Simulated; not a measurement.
Anti-La2O3-type Mg3Sb2, treated with r²SCAN (PAW).

Settings: plane-wave cutoff 560 eV, 12×12×6 k mesh (along the axes of the cell as run), Fermi–Dirac smearing 0.01 eV, scalar-relativistic PAW data made under PBE.

Cell (relaxed at this level):

```cif
data_Mg3Sb2
_chemical_formula_sum 'Mg3 Sb2'
_space_group_name_H-M_alt 'P 1'
_space_group_IT_number 1
_cell_length_a 4.56749
_cell_length_b 4.56749
_cell_length_c 7.24625
_cell_angle_alpha 90.000
_cell_angle_beta 90.000
_cell_angle_gamma 120.000
loop_
_space_group_symop_operation_xyz
  'x, y, z'
loop_
_atom_site_label
_atom_site_type_symbol
_atom_site_fract_x
_atom_site_fract_y
_atom_site_fract_z
_atom_site_occupancy
Mg1 Mg 0.00000 0.00000 0.00000 1
Mg2 Mg 0.33333 0.66667 0.63362 1
Mg3 Mg 0.66667 0.33333 0.36638 1
Sb1 Sb 0.33333 0.66667 0.22874 1
Sb2 Sb 0.66667 0.33333 0.77126 1
```

Problem. What does this level give for the Γ–Γ gap, band gap, pressure derivative B′ of the bulk modulus, smallest direct gap on the k points sampled and bulk modulus B0?

Solution. 
- Γ–Γ gap: 1.81 eV
- band gap: 0.60 eV
- pressure derivative B′ of the bulk modulus: 4.2
- smallest direct gap on the k points sampled: 1.78 eV
- bulk modulus B0: 45.9 GPa

Note: the bulk modulus comes from volumes at which shape and atoms were relaxed.

Spin–orbit coupling is not included; with these elements it can move the gap by several tenths of an eV or more.

Computed values are for the static lattice.
